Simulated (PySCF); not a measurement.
NICS in isomers of C8H10O.

Probes without a nucleus sit at each ring's centroid and 1 Å off its mean plane on both sides; NICS is minus the shielding there, NICSzz its component along the normal. Level: GIAO PBE0/pcSseg-1 (PySCF, non-relativistic, gas phase) on the GFN2-xTB geometries, one conformer each. Atom numbers follow the mapped SMILES.

Question: Order these rings by mean NICS(1)zz, lowest (most negative) first (ppm).
A. ring C4–C5–C6–C8–C9 in `[CH2:1]=[CH:2][CH2:3][C:4]1=[CH:5][C:6](=[O:7])[CH2:8][CH2:9]1`
B. ring C4–C5–C6–C7–C8–C9 in `[CH3:1][C@@H:2]([OH:3])[c:4]1[cH:5][cH:6][cH:7][cH:8][cH:9]1`
C. ring C3–C4–C5–C6–C7–C9 in `[CH3:1][CH2:2][c:3]1[cH:4][cH:5][cH:6][c:7]([OH:8])[cH:9]1`
D. ring C4–C5–C6–C7–C8–C9 in `[CH3:1][CH2:2][O:3][c:4]1[cH:5][cH:6][cH:7][cH:8][cH:9]1`

Answer: B (-28.8), D (-27.7), C (-26.2), A (-4.5).

| SMILES | ring | NICS(0) | NICS(1) | NICS(1)zz | HOMA | rms pucker (Å) | ring atoms with four or more neighbours |
| --- | --- | --- | --- | --- | --- | --- | --- |
| C[C@@H](O)c1ccccc1 | 6-membered carbocycle; formal bonds all aromatic | -8.7 | -11.4 | -28.8 | 1.00 | 0.00 | 0 |
| CCOc1ccccc1 | 6-membered carbocycle; formal bonds all aromatic | -9.4 | -11.2 | -27.7 | 0.99 | 0.00 | 0 |
| CCc1cccc(O)c1 | 6-membered carbocycle; formal bonds all aromatic | -9.5 | -10.8 | -26.2 | 1.00 | 0.00 | 0 |
| C=CCC1=CC(=O)CC1 | 5-membered carbocycle; formal bonds 1 double, 4 single | 1.2 | -3.3 | -4.5 | – | 0.00 | 2 |

NICS(0) gives another order. The isotropic NICS(1) gives the same order. HOMA uses Krygowski's 1993 parameters; it is left out where a ring has a four-coordinate atom, a triple bond, no multiple bond or a kind of bond without parameters. NICS(1) and NICS(1)zz are means over the two faces.

Timing: 4 timed runs behind this (PBE0/pcSseg-1 NMR shielding; inputs of 19 atoms) needed 28 to 44 s of wall time each, on one thread of Intel Xeon 6975P-C (where recorded). Some hosts were shared, so the times are rough.
